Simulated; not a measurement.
Molecule: trifluoroborane, BF3 (charge 0, singlet). SMILES: B(F)(F)F
Coordinates optimised at B3LYP-D3(BJ)/def2-TZVP:
```
B
F 1 1.3156
F 1 1.3156 2 120.00
F 1 1.3156 2 120.00 3 -180.00
```

Wanted: vertical triplet-singlet gap, E(triplet) - E(singlet), in eV. Terms: no spin-orbit coupling; non-relativistic; 6-31G* and kin with 6d, 5d where marked; no dispersion term unless named; open shells spin-unrestricted; each state is the SCF solution reached for its charge and spin. Ab initio and DFT rows: single points at B3LYP-D3(BJ) geometries. Levels can end on unlike triplets.

```tsv
species	coefficient	E at B3LYP/6-31G*, Eh	E at wB97M-V/def2-TZVPD, Eh
charge 0, triplet	+1	-324.17727	-324.23669
charge 0, singlet	-1	-324.55321	-324.63584
```

 1 Eh = 27.2114 eV.

Question: Compute it at each level from the table.

Answer: 
- B3LYP/6-31G*: the sum of coefficient times E is 0.37594 Eh, or 10.230 eV. Result: 10.23 eV.
- wB97M-V/def2-TZVPD: the sum of coefficient times E is 0.39915 Eh, or 10.861 eV. Result: 10.86 eV.
